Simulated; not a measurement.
A run for the program: U-CCSD(T)/cc-pVTZ on CH2 (SMILES [CH2]), 2S+1 = 3, a spin state set in the input, which need not be the lowest, at the other state's geometry.

Input:
```yaml
crystal:
  periodic: [false, false, false]
  atoms:
    - {symbol: C, position_ang: [-0.00073440, 0.17502668, 0.00000000]}
    - {symbol: H, position_ang: [-0.86001445, -0.52869783, 0.00000000]}
    - {symbol: H, position_ang: [0.86442082, -0.52146225, 0.00000000]}
basis:
  gaussian:
    orbitals: cc-pVTZ
magnetization: {spin_polarized: true, initial_magnetization: 2}
correlation: {method: ccsd_t, electrons: outside_noble_gas}
scf: {omitted_lower_state_checks: [cluster_reference]}
```

Program output:

```
Functional definition: HF
[...]
these checks for a lower state are left out or cut short: cluster_reference
integrals: 0.03 GiB planned
324 factors; integrals over basis functions are off by at most 7.7e-4 eV
mean field: 0.08 GiB planned
mean field evaluation 1: about -1058.3249 eV, gradient 8.8e0 eV
mean field evaluation 2: about -1058.3248 eV, gradient 8.8e0 eV
mean field evaluation 4: about -1059.0302 eV, gradient 1.1e0 eV
mean field evaluation 8: about -1059.0547 eV, gradient 9.1e-4 eV
mean field -1059.05468951 eV, -38.9195419864 hartree, gradient 3.4e-6 eV, S^2 2.012933; 0 other end points of the search recorded, 0 dependent functions left out
1 core orbitals not correlated
reference -1059.05468951 eV, -38.9195419864 hartree; 4, 2 occupied and 53, 55 virtual orbitals, 324 factors
second order -3.22022589 eV of doubles, -0.00000000 eV of singles
coupled cluster: 0.12 GiB planned
cycle   1  -3.59455666 eV  change   -3.7e-1 eV  update   3.9e-2
cycle   2  -3.72571222 eV  change   -1.3e-1 eV  update   1.6e-2
cycle   3  -3.73833157 eV  change   -1.3e-2 eV  update   5.8e-3
cycle   4  -3.73886335 eV  change   -5.3e-4 eV  update   1.9e-3
cycle   5  -3.73914842 eV  change   -2.9e-4 eV  update   5.8e-4
cycle   6  -3.73925024 eV  change   -1.0e-4 eV  update   1.7e-4
cycle   7  -3.73927644 eV  change   -2.6e-5 eV  update   6.1e-5
cycle   8  -3.73927661 eV  change   -1.7e-7 eV  update   2.1e-5
cycle   9  -3.73927728 eV  change   -6.7e-7 eV  update   7.3e-6
perturbative correction -0.09699394 eV, -0.0035644616 hartree
Total energy: -1062.89096073 eV, -39.0605223534 hartree
Checks for a lower state left out: cluster_reference
```

Self-consistency was reached.

Cost: about 1.6 core-seconds (a rough figure).
